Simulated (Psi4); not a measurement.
**C3H4N2 (imidazole) at BLYP/def2-SVP**

What is the vertical singlet–triplet gap of C3H4N2 (imidazole) at BLYP/def2-SVP? 

The calculation is run with Psi4 1.11.

## Step 1: The molecule

C3H4N2 has 9 atoms, charge 0, and is taken as a singlet. As SMILES, `c1c[nH]cn1`. Geometry: relaxed at PBE0-D4/def2-TZVP.

Bond lengths: C1–C2 1.365 Å, C2–N3 1.369 Å, N3–C4 1.355 Å, C1–N5 1.368 Å, C4–N5 1.307 Å, C1–H6 1.079 Å, C2–H7 1.077 Å, N3–H8 1.004 Å, C4–H9 1.080 Å. Some angles: C1–C2–N3 105.1°, C2–C1–N5 110.6°, C2–N3–C4 107.4°, N3–C4–N5 111.6°, C1–N5–C4 105.4°, C1–C2–H7 132.5°, N3–C2–H7 122.4°, C2–C1–H6 127.8°, N5–C1–H6 121.6°, C2–N3–H8 126.2°.

## Step 2: Energy and forces at BLYP/def2-SVP

Input file calc.inp:

```
memory 2.2 GB

molecule {
  0 1
  C      0.001410     1.139060    -0.466270
  C      0.708380    -0.004470    -0.704160
  N      0.203350    -0.924240     0.174540
  C     -0.767960    -0.307830     0.891010
  N     -0.915140     0.938890     0.528890
  H      0.102920     2.094350    -0.957320
  H      1.499340    -0.241150    -1.395890
  H      0.499250    -1.879370     0.269450
  H     -1.331530    -0.815240     1.659740
  units angstrom
  symmetry c1
  no_reorient
  no_com
}

set {
  basis                def2-SVP
  puream               true
  e_convergence        1e-09
  d_convergence        1e-08
  scf_type             pk
  dft_radial_points    99
  dft_spherical_points 590
}

energy_value, wavefunction = gradient("blyp", return_wfn=True)
oeprop(wavefunction, "QUADRUPOLE", "MAYER_INDICES", "MULLIKEN_CHARGES")
```

Launch:

```
$ psi4 calc.inp calc.out -n 1
```

calc.out:

```text
[...]
  Running in c1 symmetry.
[...]
  Nuclear repulsion =  164.120452134819942
[...]
  Multiplicity = 1
[...]
  Nalpha       = 18
  Nbeta        = 18
[...]
    Number of basis functions: 90
[...]
   @RKS iter   1:  -225.55611679517025    3.30561e-01   9.53270e-03 DIIS/ADIIS
[...]
   @RKS iter  13:  -225.97007885212508   -2.13163e-12   1.83538e-09 DIIS
[...]
    Orbital Energies [Eh]
    ---------------------
    Doubly Occupied:
       1A    -14.073116     2A    -13.984725     3A     -9.964206
       4A     -9.944103     5A     -9.924564     6A     -0.916248
       7A     -0.775048     8A     -0.657070     9A     -0.547303
      10A     -0.521679    11A     -0.496699    12A     -0.386553
      13A     -0.383334    14A     -0.379181    15A     -0.351838
      16A     -0.241499    17A     -0.207412    18A     -0.195621
[...]
  @RKS Final Energy:  -225.97007885212508
   => Energetics <=
    Nuclear Repulsion Energy =            164.1204521348199421
    One-Electron Energy =                -629.6132019123117516
    Two-Electron Energy =                 271.0502501453393052
    DFT Exchange-Correlation Energy =     -31.5275792199725977
    Empirical Dispersion Energy =           0.0000000000000000
    VV10 Nonlocal Energy =                  0.0000000000000000
    Total Energy =                       -225.9700788521250843
[...]
  -Total Gradient:
     Atom            X                  Y                   Z
    ------   -----------------  -----------------  -----------------
       1        0.003587385525    -0.013456299789     0.001915721623
       2       -0.011266554734     0.004814334780     0.009265078808
       3       -0.005201344175     0.011012950830     0.000689249859
       4        0.008295912064     0.005500242067    -0.010512699348
       5        0.013241321458    -0.020198335382    -0.004952375589
       6       -0.001452145695    -0.011160492021     0.006001742776
       7       -0.008958649812     0.002835025163     0.007770746482
       8       -0.004669993404     0.014190519727    -0.001136939911
       9        0.006431267641     0.006462048021    -0.009047696878
[...]
 Multipole Moments:
 ------------------------------------------------------------------------------------
     Multipole            Electronic (a.u.)      Nuclear  (a.u.)        Total (a.u.)
 ------------------------------------------------------------------------------------
 L = 1.  Multiply by 2.5417464519 to convert [e a0] to [Debye]
 Dipole X            :          9.3056081           -8.6201180            0.6854901
 Dipole Y            :         -9.2216737            7.9778568           -1.2438169
 Dipole Z            :         -5.5111571            5.3355850           -0.1755721
 Magnitude           :                                                    1.4310146
 L = 2.  Multiply by 1.3450342976 to convert [e a0^2] to [Debye ang]
 Quadrupole XX       :        -83.2531071           60.6440494          -22.6090577
 Quadrupole XY       :         21.9840074          -21.1401675            0.8438399
[...]
  Mulliken Charges: (a.u.)
   Center  Symbol    Alpha    Beta     Spin     Total
       1     C     2.99444  2.99444  0.00000  0.01111
       2     C     2.98598  2.98598  0.00000  0.02804
       3     N     3.49407  3.49407  0.00000  0.01186
       4     C     2.97956  2.97956  0.00000  0.04087
       5     N     3.54764  3.54764  0.00000 -0.09529
       6     H     0.51950  0.51950  0.00000 -0.03901
       7     H     0.51729  0.51729  0.00000 -0.03457
       8     H     0.44923  0.44923  0.00000  0.10153
       9     H     0.51228  0.51228  0.00000 -0.02455
   Total alpha = 18.00000, Total beta = 18.00000, Total charge =  0.00000
[...]
```

Wall time 17 s (1 thread of Intel Xeon 6975P-C (Granite Rapids), shared host); peak memory 0.93 GiB.

## Step 3: The triplet: the energy at UBLYP/def2-SVP

Input file input.inp:

```
memory 2200 MB

molecule m {
  0 3
  C
  C 1 1.365305
  N 2 1.368629 1 105.06607
  C 3 1.355261 2 107.35053 1 -0.00015
  N 4 1.306562 3 111.60521 2 -5e-05
  H 1 1.078895 2 127.84913 3 -179.99945
  H 2 1.077091 1 132.54739 6 -0.00103
  H 3 1.004409 4 126.41978 5 179.99949
  H 4 1.079825 5 125.93693 1 -179.99883
  units angstrom
  symmetry c1
  no_reorient
  no_com
}

set basis def2-SVP
set reference uks
set puream true
set e_convergence 1e-09
set d_convergence 1e-08
set scf_type pk
set dft_radial_points 99
set dft_spherical_points 590
set maxiter 100

E, wfn = energy('blyp', return_wfn=True)
oeprop(wfn, 'DIPOLE', 'WIBERG_LOWDIN_INDICES', 'MAYER_INDICES', title='BLYP')
```

Launch:

```
$ psi4 input.inp input.out -n 1
```

input.out:

```text
[...]
  Running in c1 symmetry.
[...]
  Nuclear repulsion =  164.120480491587728
[...]
  Multiplicity = 3
[...]
  Nalpha       = 19
  Nbeta        = 17
[...]
    Number of basis functions: 90
[...]
   @UKS iter   1:  -225.38308390262725    5.03595e-01   9.61044e-03 DIIS/ADIIS
[...]
   @UKS iter  17:  -225.79381514890497   -8.24230e-13   3.57713e-09 DIIS
[...]
   @S^2 Observed:                2.010944365E+00
[...]
    Orbital Energies [Eh]
    ---------------------
    Alpha Occupied:
       1A    -14.031022     2A    -13.990744     3A     -9.968261
       4A     -9.951460     5A     -9.944382     6A     -0.919173
       7A     -0.773541     8A     -0.675251     9A     -0.541864
      10A     -0.527284    11A     -0.501737    12A     -0.393580
      13A     -0.392531    14A     -0.383361    15A     -0.364891
      16A     -0.247821    17A     -0.232492    18A     -0.213361
      19A     -0.019458
    Alpha Virtual:
      20A      0.015875    21A      0.033971    22A      0.080887
      23A      0.087181    24A      0.099381    25A      0.175831
[...]
  @UKS Final Energy:  -225.79381514890497
   => Energetics <=
    Nuclear Repulsion Energy =            164.1204804915877276
    One-Electron Energy =                -629.4165765123168512
    Two-Electron Energy =                 271.0868989025428846
    DFT Exchange-Correlation Energy =     -31.5846180307187296
    Empirical Dispersion Energy =           0.0000000000000000
    VV10 Nonlocal Energy =                  0.0000000000000000
    Total Energy =                       -225.7938151489049687
  UHF NO Occupations:
  HONO-2 :   17  A 1.9964652
  HONO-1 :   18  A 1.0000000
[...]
 Multipole Moments:
 ------------------------------------------------------------------------------------
     Multipole            Electronic (a.u.)      Nuclear  (a.u.)        Total (a.u.)
 ------------------------------------------------------------------------------------
 L = 1.  Multiply by 2.5417464519 to convert [e a0] to [Debye]
 Dipole X            :         -0.0000268            0.0000398            0.0000130
 Dipole Y            :         -0.5006015            0.5721167            0.0715153
 Dipole Z            :         -0.7204889            1.8727979            1.1523090
 Magnitude           :                                                    1.1545261
[...]
```

It took 26 s on 1 thread of Intel Xeon 6975P-C (Granite Rapids), shared host; peak memory 0.92 GiB.

## Step 4: What came out

At BLYP/def2-SVP:

```
                                        quantity          value
                           singlet: total energy  -225.97008 Eh
                          singlet: dipole moment         3.64 D
                            singlet: HOMO energy       -5.32 eV
                            singlet: LUMO energy        0.09 eV
                          singlet: HOMO–LUMO gap        5.41 eV
               singlet: largest force on an atom     1.268 eV/Å
                           triplet: total energy  -225.79382 Eh
                          triplet: dipole moment         2.93 D
     triplet: HOMO energy (highest over α and β)       -0.53 eV
                                   triplet: ⟨S²⟩          2.011
vertical energy of the triplet above the singlet       4.796 eV
```

**Reading.** At this shape the triplet lies 4.80 eV (463 kJ/mol) above the singlet. The largest force (singlet) is 1.27 eV/Å: the shape isn't a stationary point for this species at this level. Mulliken charges (singlet) run from -0.10 on N5 to +0.10 on H8.
